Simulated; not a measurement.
## Molecular dynamics, step by step

CClS₂ (charge -1), closed shell, r2SCAN-D4/def2-SVP. Settings (timestep in fs, temperature in K; T counts 6 degrees of freedom):

```yaml
hamiltonian: {xc: r2scan, dispersion: d4}
md: {n_steps: 60, timestep: 0.25, temperature: 200, ensemble: nvt_nose_hoover, seed: 500, initial_velocities: maxwell_boltzmann}
```

Start:

```xyz
4
angstrom
Cl -0.0730 -0.1009 -1.7280
S -0.7342 -1.2495 0.9042
C 0.0057 0.0079 0.1359
S 0.8015 1.3425 0.6879
```

| step | time (fs) | potential energy less the start (meV) | kinetic energy (meV) | T (K) |
| --- | --- | --- | --- | --- |
| 0 | 0.00 | 0.0 | 51.7 | 200 |
| 4 | 1.00 | -4.6 | 56.3 | 218 |
| 8 | 2.00 | -8.6 | 60.3 | 233 |
| 12 | 3.00 | -12.1 | 63.8 | 247 |
| 16 | 4.00 | -15.1 | 66.8 | 258 |
| 20 | 5.00 | -17.6 | 69.3 | 268 |
| 24 | 6.00 | -19.7 | 71.4 | 276 |
| 28 | 7.00 | -21.5 | 73.2 | 283 |
| 32 | 8.00 | -23.0 | 74.6 | 288 |
| 36 | 9.00 | -24.1 | 75.6 | 293 |
| 40 | 10.00 | -24.8 | 76.3 | 295 |
| 44 | 11.00 | -25.2 | 76.6 | 296 |
| 48 | 12.00 | -25.1 | 76.5 | 296 |
| 52 | 13.00 | -24.5 | 75.9 | 294 |
| 56 | 14.00 | -23.5 | 74.8 | 289 |
| 60 | 15.00 | -22.1 | 73.3 | 283 |

Step 20, positions (Å) and forces (eV/Å):

```json
{"atom": "Cl1", "x": "-0.072", "y": "-0.097", "z": "-1.741", "Fx": "-0.025", "Fy": "-0.077", "Fz": "-0.529"}
{"atom": "S2", "x": "-0.741", "y": "-1.259", "z": "0.910", "Fx": "-0.090", "Fy": "-0.220", "Fz": "0.245"}
{"atom": "C3", "x": "0.015", "y": "0.006", "z": "0.171", "Fx": "-0.208", "Fy": "-0.182", "Fz": "-0.079"}
{"atom": "S4", "x": "0.804", "y": "1.348", "z": "0.683", "Fx": "0.323", "Fy": "0.479", "Fz": "0.362"}
```

Step 40, positions (Å) and forces (eV/Å):

```
atom       x       y       z      Fx      Fy      Fz
 Cl1  -0.071  -0.094  -1.758  -0.026  -0.112  -0.345
  S2  -0.748  -1.269   0.917   0.047  -0.038   0.209
  C3   0.020   0.002   0.206  -0.239  -0.102  -0.267
  S4   0.808   1.357   0.682   0.218   0.252   0.403
```

Step 48, positions (Å) and forces (eV/Å):

```csv
atom,x,y,z,Fx,Fy,Fz
Cl1,-0.071,-0.093,-1.765,-0.028,-0.125,-0.276
S2,-0.751,-1.274,0.920,0.096,0.030,0.189
C3,0.021,-0.001,0.218,-0.196,0.009,-0.297
S4,0.810,1.362,0.682,0.128,0.085,0.384
```

Last step (60):

```
4
angstrom
Cl -0.0701 -0.0920 -1.7767
S -0.7553 -1.2803 0.9259
C 0.0210 -0.0045 0.2348
S 0.8136 1.3680 0.6829
```

The run took about 98 s on 2 CPU threads of an Arm Neoverse V2 (shared host).
